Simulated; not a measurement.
H$_{2}$O ··· C$_{5}$H$_{12}$

The pair of H$_{2}$O (SMILES O, atoms 1–3) and C$_{5}$H$_{12}$ (SMILES CC(C)(C)C, atoms 4–20), both closed shells, in one local arrangement (a lower one may exist), relaxed at PBE0-D4/def2-TZVP:

```xyz
20
angstrom
O -1.0467 0.2072 -3.2902
H -1.0122 -0.7490 -3.3699
H -0.1762 0.5103 -3.5586
C 0.6279 -0.1071 2.0429
C 0.1327 0.0015 0.6040
C 1.0831 -0.7561 -0.3192
C 0.0835 1.4685 0.1859
C -1.2657 -0.5998 0.4941
H 0.6716 -1.1512 2.3665
H 1.6302 0.3185 2.1475
H -0.0363 0.4282 2.7274
H 0.7432 -0.6880 -1.3560
H 1.1361 -1.8146 -0.0480
H 2.0955 -0.3452 -0.2661
H -0.2872 1.5658 -0.8380
H 1.0760 1.9259 0.2386
H -0.5826 2.0392 0.8393
H -1.6438 -0.5134 -0.5281
H -1.9669 -0.0828 1.1555
H -1.2619 -1.6579 0.7724
```

Program: an electronic-structure code. Basis: def2-TZVPPD, with def2-QZVPPD for the basis limit. Cores are frozen in the correlated methods. B3LYP uses VWN-RPA correlation. Extrapolation: Hartree–Fock as exp(−7.88 √X), correlation as X^−2.97. Interaction energies count from these two fragments, frozen as in the pair, with the counterpoise correction; negative means bound.

(1) What is the interaction energy by CCSD(T) at an estimated basis limit (MP2 extrapolated from triple and quadruple zeta, plus CCSD(T) − MP2 in triple zeta)? (To be estimated.)

T1 diagnostic: at most 0.011.

## Answers

(1) Computed: -1.02 kcal/mol. Hartree–Fock alone gives 0.64 kcal/mol at the basis limit, so without correlation the pair would not bind at this distance. It counts from the two fragments frozen as in the pair.

The same quantity by other methods in triple zeta, and each one's difference from that estimate:
| method | E_int (kcal/mol) | difference |
| --- | --- | --- |
| PBE-D4 | -1.16 | -0.14 |
| revPBE-D4 | -0.26 | 0.76 |
| BLYP-D4 | -0.41 | 0.61 |
| r2SCAN-D4 | -1.17 | -0.15 |
| B97M-V | -1.26 | -0.25 |
| PBE0-D4 | -1.03 | -0.02 |
| B3LYP-D4 | -0.69 | 0.33 |
| HSE06-D4 | -1.05 | -0.03 |
| wB97X-V | -1.15 | -0.13 |
| wB97M-V | -1.07 | -0.05 |
| B2PLYP | -0.19 | 0.83 |
| HF | 0.64 | 1.65 |
| MP2 | -0.75 | 0.27 |
| CCSD | -0.63 | 0.39 |
| CCSD(T) | -0.88 | 0.14 |
Differences are method less estimate.

Basis-set superposition shift (counterpoise-corrected less uncorrected): CCSD(T) 0.37; MP2 0.36; HF 0.03; PBE0-D4 0.02; wB97M-V 0.03 kcal/mol.

For scale, one of the runs: CCSD(T)/def2-TZVPPD, 463 basis functions (an equivalent command: `dft run in.yaml --threads 2 --backend cuda`). The run took 2.6 min on 2 CPU threads and a share of one NVIDIA H100 (shared host), with 2.6 GiB of host memory at its peak.
